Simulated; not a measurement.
Relaxing curium (dhcp)

Theory: DFT, LDA (PW92), plane waves (420 eV) with PAW, scalar-relativistic. The PAW files were generated under PBE, with cores re-solved for the functional.

k-point mesh 10×10×3, Fermi-Dirac smearing 0.05 eV, starting moments 7.00 ×2, -7.00 ×2 μB. The volume is held at 103.0 % of the element's usual volume; shape and atoms relax.

Starting structure:

```
CELL_PARAMETERS angstrom
3.52228 0.00000 0.00000
-1.76114 3.05038 0.00000
0.00000 0.00000 11.50377
ATOMIC_POSITIONS crystal
Cm 0.00000 0.00000 0.00000
Cm 0.00000 0.00000 0.50000
Cm 0.33333 0.66667 0.25000
Cm 0.66667 0.33333 0.75000
```

Task: What cell and pressure does it end with?

Result: P6_3/mmc (spin ignored) with a = 3.564 Å, c = 11.236 Å (c/a = 3.153), at -6.6 GPa.

Task: How much energy does the relaxation gain?

Result: 4.6 meV per atom.

Path of the relaxation (the plane waves are chosen anew near the end, which can shift the energy a little):

| step | E − E(final) (meV/atom) | V (Å³/atom) | P (GPa) | max force (eV/Å) |
| --- | --- | --- | --- | --- |
| 0 | 4.64 | 30.900 | -6.51 | 0.000 |
| 1 | 0.22 | 30.900 | -6.58 | 0.000 |
| 2 | -0.02 | 30.900 | -6.59 | 0.000 |
| 3 | 0.00 | 30.900 | -6.59 | 0.000 |

Task: Which magnetic state does it end in?

Result: ferrimagnetic, largest moment 6.87 μB in the atomic sphere; moments 6.87 ×2, -6.84 ×2 μB.

Open f shells have many self-consistent states, so the state found may not be the lowest.

Run time: the run behind this (4 atoms in its input) took 45 s (wall time) on 4 threads (processor not recorded). The program was a development build.
